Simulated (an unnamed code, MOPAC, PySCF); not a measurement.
Noncovalent pair: H2O (SMILES O) (first 3 atoms) with C2H4 (SMILES C=C); geometry from B3LYP-D3(BJ)/def2-TZVP, rigid monomers moved along the line of their centres of mass till H3···C5 is 3.44 Å.
(charge 0, multiplicity 1):
| atom | x (Å) | y (Å) | z (Å) |
|---|---|---|---|
| O | 0.1368 | 0.0734 | -0.5066 |
| H | -0.6768 | 0.5221 | -0.7576 |
| H | 0.1165 | 0.0402 | 0.4589 |
| C | -0.3421 | -0.6136 | 3.8034 |
| C | 0.2862 | 0.5538 | 3.8536 |
| H | -1.4216 | -0.6824 | 3.8653 |
| H | 0.1977 | -1.5474 | 3.7024 |
| H | 1.3658 | 0.6230 | 3.7958 |
| H | -0.2539 | 1.4871 | 3.9584 |

Counterpoise-corrected where a basis set is named; no monomer relaxation. Rows marked so take none.

Rows in STO-3G carry no dispersion term and start afresh at each structure. The state that PM7 reach isn't checked; PM7 holds dispersion and hydrogen-bond terms.

Run with the unnamed code; MOPAC for PM7 (differences of heats of formation); PySCF for STO-3G rows. Values without a source in brackets are computed.

**Question.** One of these levels gives -1.14 kcal/mol for the interaction energy. Which one is it?
(A) HF/STO-3G (no counterpoise)
(B) PM7
(C) r2SCAN/def2-TZVPPD

**Answer.** C, r2SCAN/def2-TZVPPD. The others give -0.71 (PM7), -0.32 (HF/STO-3G (no counterpoise))
